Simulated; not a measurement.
in.yaml

```yaml
crystal:
  periodic: [false, false, false]
  atoms:
    - {symbol: Ti, position_ang: [0.000000, 0.000000, 1.453200]}
    - {symbol: H, position_ang: [0.000000, 0.000000, -4.753800]}
    - {symbol: H, position_ang: [0.000000, 0.000000, 3.300600]}
basis:
  gaussian: {orbitals: def2-SVP}
magnetization: {spin_polarized: true, initial_magnetization: 0}
correlation: {method: ccsd_t, electrons: outside_noble_gas}
output: {forces: true}
```

```sh
$ dft run in.yaml --threads 1 --pin off --events-out ev --progress --plain --max-ram 2393MiB
```

Log:

```
456 factors; integrals over basis functions are off by at most 1.6e-3 eV
mean field evaluation 1: about -23091.0644 eV, gradient 2.3e1 eV
mean field evaluation 2: about -23091.0753 eV, gradient 2.3e1 eV
mean field evaluation 4: about -23088.9516 eV, gradient 2.9e1 eV
mean field evaluation 8: about -23099.1376 eV, gradient 1.6e1 eV
mean field evaluation 16: about -23105.7659 eV, gradient 2.0e0 eV
mean field evaluation 32: about -23108.7835 eV, gradient 3.9e0 eV
mean field evaluation 64: about -23109.7935 eV, gradient 6.3e0 eV
mean field evaluation 96: about -23109.8260 eV, gradient 4.7e0 eV
mean field evaluation 128: about -23111.4761 eV, gradient 3.5e-4 eV
mean field evaluation 160: about -23110.7189 eV, gradient 2.7e-3 eV
...
cycle   1  -1.46646951 eV  update   3.0e-7
cycle   2  -1.46646946 eV  change    4.9e-8 eV  update   2.8e-7
cycle   3  -1.46646940 eV  change    5.4e-8 eV  update   2.6e-7
cycle   4  -1.46646928 eV  change    1.2e-7 eV  update   2.3e-7
cycle   5  -1.46646908 eV  change    2.1e-7 eV  update   1.8e-7
cycle   6  -1.46646887 eV  change    2.0e-7 eV  update   1.4e-7
cycle   7  -1.46646875 eV  change    1.2e-7 eV  update   1.0e-7
cycle   8  -1.46646869 eV  change    5.8e-8 eV  update   7.9e-8
cycle   9  -1.46646865 eV  change    4.4e-8 eV  update   5.8e-8
cycle  10  -1.46646862 eV  change    3.1e-8 eV  update   3.9e-8
perturbative correction -0.07553729 eV, -0.0027759441 hartree
WARN: the results are in doubt because among natural orbitals full CI differs from the method by +0.474 eV
the calculation of the forces begins
Total energy: -23113.01812882 eV, -849.3877496679 hartree
Atom 0 at     0.000000     0.000000     1.453200 Å, force    -0.000000    -0.000000     0.275814 eV/Å
Atom 1 at     0.000000     0.000000    -4.753800 Å, force     0.000000    -0.000000    -0.000295 eV/Å
Atom 2 at     0.000000     0.000000     3.300600 Å, force     0.000000     0.000000    -0.275518 eV/Å
Dipole moment:    -0.000000    -0.000000    -0.616988 e Å
In doubt: among natural orbitals full CI differs from the method by +0.474 eV
```

Forces (eV/Å):
```
Ti   0.000  0.000  0.276
H    0.000  0.000  0.000
H    0.000  0.000 -0.276
```

Ran on 1 thread of Arm Neoverse N1, shared host: 48 s wall, 0.16 GiB peak host memory.
